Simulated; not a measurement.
Consider the substitution at a C–C bond: `CC(=O)C#N` + `COCN` → `CNCOC` + `N#CC=O`.

Calculated with an electronic-structure code (gas phase, PBE0-D4/def2-TZVP geometries, no zero-point term in ΔE). CCSD(T)/CBS is the MP2 limit (def2-TZVPP, def2-QZVPP) plus CCSD(T) − MP2 in def2-TZVPP, frozen cores. This one scheme is used for every species. One conformer a species, not always the lowest.

`CC(=O)C#N`:

Cartesian coordinates in Å:
```
C -0.492 -0.834 -0.104
C -0.253 0.621 0.130
O -1.099 1.443 0.345
C 1.167 1.028 0.081
N 2.278 1.325 0.039
H -0.095 -1.119 -1.083
H -1.558 -1.044 -0.050
H 0.052 -1.420 0.642
```

`COCN`:

Cartesian coordinates in Å:
```
C 0.798 -0.107 1.202
O 0.966 0.373 -0.102
C 0.017 -0.135 -1.020
N -1.329 0.322 -0.877
H 0.803 -1.207 1.230
H 1.632 0.261 1.799
H -0.135 0.246 1.662
H 0.391 0.168 -1.999
H 0.012 -1.233 -0.968
H -1.383 1.332 -0.890
H -1.773 -0.020 -0.036
```

`CNCOC`:

Z-matrix (Å, degrees):
```
C
N 1 1.447
H 1 1.091 2 109.5
H 1 1.098 2 114.3 3 122.2
H 1 1.093 2 109.0 3 -117.5
C 2 1.423 1 115.3 3 176.6
H 2 1.010 1 111.9 3 -53.8
O 6 1.418 2 116.7 1 56.0
H 6 1.099 2 108.2 1 179.7
H 6 1.093 2 109.0 1 -61.8
C 8 1.400 6 113.3 2 68.0
H 11 1.100 8 111.5 6 55.0
H 11 1.099 8 112.5 6 -66.9
H 11 1.090 8 107.6 6 174.1
```

`N#CC=O`:

```xyz
5

N     1.044    1.529    0.802
C     0.467    0.652    0.331
C    -0.311   -0.453   -0.237
O     0.125   -1.175   -1.082
H    -1.325   -0.553    0.186
```

| species | MP2/CBS(def2) energy (Eh) |
| --- | --- |
| `CC(=O)C#N` | -245.74143 |
| `COCN` | -210.10704 |
| `CNCOC` | -249.33856 |
| `N#CC=O` | -206.48290 |

Question: Work out ΔE.

Answer: ΔE = (-249.33856) + (-206.48290) − (-245.74143) − (-210.10704) = 0.02701 Eh = +70.9 kJ/mol. CCSD(T)/CBS gives +68.2 kJ/mol.

Largest T1 diagnostic among the species: 0.016.

Wall-clock times of runs on species here (5 to 14 atoms): PBE0-D4/def2-TZVPP single point (4 runs), 1 to 2.6 s each on 2 to 4 threads; PBE0-D4/def2-TZVP vibrational analysis (3 runs), 27 s to 2.6 min each on 2 to 4 threads, plus one NVIDIA H100 GPU for one of the runs. They ran on AMD EPYC 7R13 or Arm Neoverse V2. The hosts and some GPUs were shared, so the times are rough. The program was a development build.
